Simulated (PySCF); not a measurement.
# Changing the system itself: Al2⁻

Aim: change spin, charge, geometry, field or solvent of Al2⁻, one at a time, and compare with the base run.

The runs use PySCF 2.14.0; each script names its method and basis.

1 further run of the same task is left out (it didn't finish).

## (1) Starting geometry

Al2⁻: 2 atoms, charge -1, spin multiplicity 2.

Bond lengths: Al1–Al2 2.365 Å.

## (2) The base run

File input.py:

```python
from pyscf import gto, scf, cc

mol = gto.M(
    atom='Al 0 0 0; Al 0 0 2.365',
    basis='6-31g',
    charge=-1,
    spin=1,
    verbose=4,
)
mf = scf.UHF(mol)
mf.kernel()
mycc = cc.CCSD(mf, frozen=10)
mycc.kernel()
mf.dip_moment()
print('orbital energies (hartree):', [e[max(0, n-3):n+3].round(4) for e, n in zip(mf.mo_energy, mol.nelec)])
```

On the command line:

```console
OMP_NUM_THREADS=1 python input.py
```

The log of this run is left out.

It gives: E(SCF) = -483.703229 Eh, 9 cycles, E(CCSD) − E(SCF) = -0.10003 Eh, ⟨S²⟩ = 0.753.

The bond length is a typed value, not an optimised one. The dipole of an ion depends on the origin.

## (3) Bond 0.3 Å

Run 1 changes bond length: 2.365 Å → 0.3 Å.

Changes to input.py since step 2:

```diff
@@ -3,3 +3,3 @@
 mol = gto.M(
-    atom='Al 0 0 0; Al 0 0 2.365',
+    atom='Al 0 0 0; Al 0 0 0.3',
     basis='6-31g',
```

On the command line:

```console
OMP_NUM_THREADS=1 python input.py
```

Standard output:

```text
PySCF version 2.14.0

[INPUT] verbose = 4
[INPUT] num. atoms = 2
[INPUT] num. electrons = 27
[INPUT] charge = -1
[INPUT] spin (= nelec alpha-beta = 2S) = 1
[INPUT] symmetry False subgroup None
[INPUT] Mole.unit = angstrom
[INPUT] Symbol           X                Y                Z      unit          X                Y                Z       unit  Magmom
[INPUT]  1 Al     0.000000000000   0.000000000000   0.000000000000 AA    0.000000000000   0.000000000000   0.000000000000 Bohr   0.0
[INPUT]  2 Al     0.000000000000   0.000000000000   0.300000000000 AA    0.000000000000   0.000000000000   0.566917837370 Bohr   0.0

nuclear repulsion = 298.1031621516
number of shells = 14
number of NR pGTOs = 92
number of NR cGTOs = 26
basis = 6-31g
ecp = {}

******** <class 'pyscf.scf.uhf.UHF'> ********
method = UHF
initial guess = minao
damping factor = 0
level_shift factor = 0
DIIS = <class 'pyscf.scf.diis.CDIIS'>
diis_start_cycle = 1
diis_space = 8
diis_damp = 0
SCF conv_tol = 1e-09
SCF conv_tol_grad = None
SCF max_cycles = 50
direct_scf = True
direct_scf_tol = 1e-13
number electrons alpha = 14  beta = 13
Set gradient conv threshold to 3.16228e-05
init E= -475.531423621798

WARN: 1 small eigenvectors of overlap matrix removed because of linear dependency between AOs.

[... the frontier-level lines of each cycle are left out ...]

cycle= 1 E= -413.615109350855  delta_E= 61.9  |g|= 0.919  |ddm|=  110
cycle= 2 E= -413.835959927995  delta_E= -0.221  |g|= 0.0575  |ddm|= 22.7
cycle= 3 E= -413.840143578158  delta_E= -0.00418  |g|= 0.0145  |ddm|= 2.59
cycle= 4 E= -413.840716503038  delta_E= -0.000573  |g|= 0.00348  |ddm|= 1.82
cycle= 5 E= -413.840773162845  delta_E= -5.67e-05  |g|= 0.000961  |ddm|= 0.811
cycle= 6 E= -413.840778330713  delta_E= -5.17e-06  |g|= 0.00019  |ddm|= 0.303
cycle= 7 E= -413.840778513175  delta_E= -1.82e-07  |g|= 3.68e-05  |ddm|= 0.0498
cycle= 8 E= -413.840778519649  delta_E= -6.47e-09  |g|= 1.04e-05  |ddm|= 0.00548
cycle= 9 E= -413.840778520241  delta_E= -5.92e-10  |g|= 3e-06  |ddm|= 0.00132
Extra cycle  E= -413.84077852027  delta_E= -2.93e-11  |g|= 1.64e-06  |ddm|= 0.000175
converged SCF energy = -413.84077852027  <S^2> = 0.75803697  2S+1 = 2.0080209

******** <class 'pyscf.cc.uccsd.UCCSD'> ********
CC2 = 0
CCSD nocc = (np.int64(4), np.int64(3)), nmo = (15, 15)
frozen orbitals 10
max_cycle = 50
direct = 0
conv_tol = 1e-07
conv_tol_normt = 1e-06
diis_space = 6
diis_start_cycle = 0
diis_start_energy_diff = 1e+09
Init t2, MP2 energy = -0.0409097447571187
Init E_corr(UCCSD) = -0.0409097447632773
cycle = 1  E_corr(UCCSD) = -0.0455062298735599  dE = -0.00459648511  norm(t1,t2) = 0.0440558
cycle = 2  E_corr(UCCSD) = -0.0469469915979155  dE = -0.00144076172  norm(t1,t2) = 0.0209072
cycle = 3  E_corr(UCCSD) = -0.0480420519398116  dE = -0.00109506034  norm(t1,t2) = 0.0113118
cycle = 4  E_corr(UCCSD) = -0.047941953641006  dE = 0.000100098299  norm(t1,t2) = 0.00228701
cycle = 5  E_corr(UCCSD) = -0.0479560314610708  dE = -1.40778201e-05  norm(t1,t2) = 0.000428349
cycle = 6  E_corr(UCCSD) = -0.0479533166198743  dE = 2.7148412e-06  norm(t1,t2) = 8.55613e-05
cycle = 7  E_corr(UCCSD) = -0.047954597600866  dE = -1.28098099e-06  norm(t1,t2) = 1.61935e-05
cycle = 8  E_corr(UCCSD) = -0.0479544062520502  dE = 1.91348816e-07  norm(t1,t2) = 3.6082e-06
cycle = 9  E_corr(UCCSD) = -0.0479543808495554  dE = 2.54024948e-08  norm(t1,t2) = 8.9817e-07
UCCSD converged
E(UCCSD) = -413.8887329011197  E_corr = -0.04795438084955544

WARN: System has nonzero charge -1; the dipole moment is origin-dependent.
Location of origin: [0. 0. 0.]

Dipole moment(X, Y, Z, Debye): -0.00000,  0.00000, -0.72048
orbital energies (hartree): [array([-0.4077, -0.2896,  0.0744,  0.3062,  0.3062,  0.309 ]), array([-0.4037, -0.4037, -0.2627,  0.3007,  0.3208,  0.3208])]
```

Run time: 0.62 s. Hardware: 1 thread of Intel Xeon Gold 6455B, shared host.

The geometry (0.3 Å) was meant as a poor choice, so the numbers below may not describe Al2⁻ as the base run means it. This run: E(SCF) = -413.840779 Eh, 9 cycles, E(CCSD) − E(SCF) = -0.04795 Eh, ⟨S²⟩ = 0.758.

## (4) PCM, ε = 32.6

Run 2 changes solvent: none (gas phase) → PCM, ε = 32.6; step after the SCF: ccsd → analyze.

File input.py:

```python
from pyscf import gto, scf, solvent

mol = gto.M(
    atom='Al 0 0 0; Al 0 0 2.365',
    basis='6-31g',
    charge=-1,
    spin=1,
    verbose=4,
)
mf = scf.UHF(mol)
mf = solvent.PCM(mf)
mf.with_solvent.eps = 32.6
mf.kernel()
mf.analyze()
print('orbital energies (hartree):', [e[max(0, n-3):n+3].round(4) for e, n in zip(mf.mo_energy, mol.nelec)])
```

On the command line:

```console
OMP_NUM_THREADS=1 python input.py
```

Standard output:

```text
PySCF version 2.14.0

[INPUT] verbose = 4
[INPUT] num. atoms = 2
[INPUT] num. electrons = 27
[INPUT] charge = -1
[INPUT] spin (= nelec alpha-beta = 2S) = 1
[INPUT] symmetry False subgroup None
[INPUT] Mole.unit = angstrom
[INPUT] Symbol           X                Y                Z      unit          X                Y                Z       unit  Magmom
[INPUT]  1 Al     0.000000000000   0.000000000000   0.000000000000 AA    0.000000000000   0.000000000000   0.000000000000 Bohr   0.0
[INPUT]  2 Al     0.000000000000   0.000000000000   2.365000000000 AA    0.000000000000   0.000000000000   4.469202284596 Bohr   0.0

nuclear repulsion = 37.8143546069683
number of shells = 14
number of NR pGTOs = 92
number of NR cGTOs = 26
basis = 6-31g
ecp = {}

******** <class 'pyscf.solvent._attach_solvent.PCMUHF'> ********
method = PCMUHF
initial guess = minao
damping factor = 0
level_shift factor = 0
DIIS = <class 'pyscf.scf.diis.CDIIS'>
diis_start_cycle = 1
diis_space = 8
diis_damp = 0
SCF conv_tol = 1e-09
SCF conv_tol_grad = None
SCF max_cycles = 50
direct_scf = True
direct_scf_tol = 1e-13
number electrons alpha = 14  beta = 13
******** <class 'pyscf.solvent.pcm.PCM'> (In testing) ********

WARN: PCM is an experimental feature. It is still in testing.
Features and APIs may be changed in the future.

lebedev_order = 29 (302 grids per sphere)
eps = 32.6
frozen = False
Set gradient conv threshold to 3.16228e-05
PCM E_diel = -0.000662675455216321
Solvent Energy = -0.000662675455216321
init E= -483.75877872816
[... the frontier-level lines of each cycle are left out ...]

PCM E_diel = -0.0779273289575005
Solvent Energy = -0.0779273289575005
cycle= 1 E= -483.776309474909  delta_E= -0.0175  |g|= 0.039  |ddm|= 1.01
PCM E_diel = -0.079026318049399
Solvent Energy = -0.079026318049399
cycle= 2 E= -483.779179114385  delta_E= -0.00287  |g|= 0.013  |ddm|= 0.304
PCM E_diel = -0.0793213338470822
Solvent Energy = -0.0793213338470822
cycle= 3 E= -483.779605329478  delta_E= -0.000426  |g|= 0.00165  |ddm|= 0.168
PCM E_diel = -0.0793083696077723
Solvent Energy = -0.0793083696077723
cycle= 4 E= -483.77961401053  delta_E= -8.68e-06  |g|= 0.000515  |ddm|= 0.0225
PCM E_diel = -0.0792762651818926
Solvent Energy = -0.0792762651818926
cycle= 5 E= -483.779615040494  delta_E= -1.03e-06  |g|= 0.000178  |ddm|= 0.00913
PCM E_diel = -0.0792694019866666
Solvent Energy = -0.0792694019866666
cycle= 6 E= -483.779615176757  delta_E= -1.36e-07  |g|= 7.42e-05  |ddm|= 0.0024
PCM E_diel = -0.0792707394221179
Solvent Energy = -0.0792707394221179
cycle= 7 E= -483.779615204934  delta_E= -2.82e-08  |g|= 2.14e-05  |ddm|= 0.000637
PCM E_diel = -0.0792713813731866
Solvent Energy = -0.0792713813731866
cycle= 8 E= -483.779615207072  delta_E= -2.14e-09  |g|= 5.2e-06  |ddm|= 0.000241
PCM E_diel = -0.0792712073736879
Solvent Energy = -0.0792712073736879
cycle= 9 E= -483.779615207179  delta_E= -1.08e-10  |g|= 1.11e-06  |ddm|= 4.76e-05
PCM E_diel = -0.0792711824963583
Solvent Energy = -0.0792711824963583
Extra cycle  E= -483.779615207183  delta_E= -3.98e-12  |g|= 6.81e-07  |ddm|= 5.47e-06
converged SCF energy = -483.779615207183  <S^2> = 0.75250935  2S+1 = 2.0025078
**** SCF Summaries ****
Total Energy =                        -483.779615207183440
Nuclear Repulsion Energy =              37.814354606968287
One-electron Energy =                 -754.240628878860662
Two-electron Energy =                  232.725930247205241
Two-electron Coulomb Energy =          269.064018470220731
DFT Exchange-Correlation Energy =      -36.338088223015490
**** MO energy ****
                             alpha | beta                alpha | beta
MO #1   energy= -58.4385424964145  | -58.4373795514873  occ= 1 | 1
MO #2   energy= -58.4385166581526  | -58.4373533821334  occ= 1 | 1
MO #3   energy= -4.86408656133266  | -4.86260276517927  occ= 1 | 1
MO #4   energy= -4.86384964513437  | -4.86239119505565  occ= 1 | 1
MO #5   energy= -3.17479562900134  | -3.17442323226019  occ= 1 | 1
MO #6   energy= -3.17475331211662  | -3.17267802848996  occ= 1 | 1
MO #7   energy= -3.17454104880024  | -3.1700495422565   occ= 1 | 1
MO #8   energy= -3.1730323264634   | -3.16983733029718  occ= 1 | 1
MO #9   energy= -3.17064569493049  | -3.16731640477416  occ= 1 | 1
MO #10  energy= -3.17043548908248  | -3.167106971018    occ= 1 | 1
MO #11  energy= -0.498568044479101 | -0.456644024197862 occ= 1 | 1
MO #12  energy= -0.289118011410297 | -0.267439027231394 occ= 1 | 1
MO #13  energy= -0.198671939359802 | -0.174249412974718 occ= 1 | 1
MO #14  energy= -0.186816464912804 | 0.0250167495509976 occ= 1 | 0
MO #15  energy= 0.0195071530819594 | 0.0376399756233853 occ= 0 | 0
MO #16  energy= 0.066235903330832  | 0.0808345866959039 occ= 0 | 0
MO #17  energy= 0.0740839498338826 | 0.117166667495611  occ= 0 | 0
MO #18  energy= 0.162819358726197  | 0.167884656683842  occ= 0 | 0
MO #19  energy= 0.220991495234804  | 0.239996458246665  occ= 0 | 0
MO #20  energy= 0.297876567858868  | 0.30076887820904   occ= 0 | 0
MO #21  energy= 0.311131147843361  | 0.32366117960173   occ= 0 | 0
MO #22  energy= 0.320209162537392  | 0.343755262851329  occ= 0 | 0
MO #23  energy= 0.346033924361509  | 0.353139652088346  occ= 0 | 0
MO #24  energy= 0.375478207434521  | 0.389697135111855  occ= 0 | 0
MO #25  energy= 0.385739698968754  | 0.404745275192524  occ= 0 | 0
MO #26  energy= 0.522590525547522  | 0.529918551615303  occ= 0 | 0

To work with the spin densities directly, `use mulliken_meta_spin()` only printing them here.

 ** Mulliken spin pop alpha/beta on meta-lowdin orthogonal AOs **
 ** Mulliken Spin Density (per AO)  **
spin_pop of  0 Al 1s        0.00000
spin_pop of  0 Al 2s        0.00000
spin_pop of  0 Al 3s        0.00976
spin_pop of  0 Al 4s        0.00127
spin_pop of  0 Al 2px      -0.00000
spin_pop of  0 Al 2py       0.00000
spin_pop of  0 Al 2pz      -0.00000
spin_pop of  0 Al 3px       0.00069
spin_pop of  0 Al 3py       0.49570
spin_pop of  0 Al 3pz      -0.00988
spin_pop of  0 Al 4px      -0.00010
spin_pop of  0 Al 4py       0.00370
spin_pop of  0 Al 4pz      -0.00116
spin_pop of  1 Al 1s        0.00000
spin_pop of  1 Al 2s        0.00000
spin_pop of  1 Al 3s        0.00976
spin_pop of  1 Al 4s        0.00127
spin_pop of  1 Al 2px      -0.00000
spin_pop of  1 Al 2py       0.00000
spin_pop of  1 Al 2pz      -0.00000
spin_pop of  1 Al 3px       0.00069
spin_pop of  1 Al 3py       0.49570
spin_pop of  1 Al 3pz      -0.00988
spin_pop of  1 Al 4px      -0.00010
spin_pop of  1 Al 4py       0.00370
spin_pop of  1 Al 4pz      -0.00116
 ** Mulliken Spin Density (per atom)  **
spin density of  0 Al =      0.50000
spin density of  1 Al =      0.50000
 ** Mulliken pop alpha/beta on meta-lowdin orthogonal AOs **
 ** Mulliken pop       alpha | beta **
pop of  0 Al 1s        1.00000 | 1.00000
pop of  0 Al 2s        0.99997 | 0.99997
pop of  0 Al 3s        0.80647 | 0.79671
pop of  0 Al 4s        0.00332 | 0.00205
pop of  0 Al 2px       1.00000 | 1.00000
pop of  0 Al 2py       1.00000 | 0.99999
pop of  0 Al 2pz       0.99999 | 0.99999
pop of  0 Al 3px       0.49477 | 0.49409
pop of  0 Al 3py       0.49629 | 0.00059
pop of  0 Al 3pz       0.18958 | 0.19945
pop of  0 Al 4px       0.00523 | 0.00533
pop of  0 Al 4py       0.00371 | 0.00001
pop of  0 Al 4pz       0.00067 | 0.00183
pop of  1 Al 1s        1.00000 | 1.00000
pop of  1 Al 2s        0.99997 | 0.99997
pop of  1 Al 3s        0.80647 | 0.79671
pop of  1 Al 4s        0.00332 | 0.00205
pop of  1 Al 2px       1.00000 | 1.00000
pop of  1 Al 2py       1.00000 | 0.99999
pop of  1 Al 2pz       0.99999 | 0.99999
pop of  1 Al 3px       0.49477 | 0.49409
pop of  1 Al 3py       0.49629 | 0.00059
pop of  1 Al 3pz       0.18958 | 0.19945
pop of  1 Al 4px       0.00523 | 0.00533
pop of  1 Al 4py       0.00371 | 0.00001
pop of  1 Al 4pz       0.00067 | 0.00183
In total            14.00000 | 13.00000
 ** Mulliken atomic charges   ( Nelec_alpha | Nelec_beta ) **
charge of  0Al =     -0.50000  (     7.00000      6.50000 )
charge of  1Al =     -0.50000  (     7.00000      6.50000 )

WARN: System has nonzero charge -1; the dipole moment is origin-dependent.
Location of origin: [0. 0. 0.]

Dipole moment(X, Y, Z, Debye):  0.00000,  0.00000, -5.67979
orbital energies (hartree): [array([-0.2891, -0.1987, -0.1868,  0.0195,  0.0662,  0.0741]), array([-0.4566, -0.2674, -0.1742,  0.025 ,  0.0376,  0.0808])]
```

It took 1.4 s on 1 thread of Intel Xeon Gold 6455B, shared host.

This run: E(SCF) = -483.779615 Eh (-2.0786 eV from the base), 9 cycles, ⟨S²⟩ = 0.753.

[end of part 1 of 2]
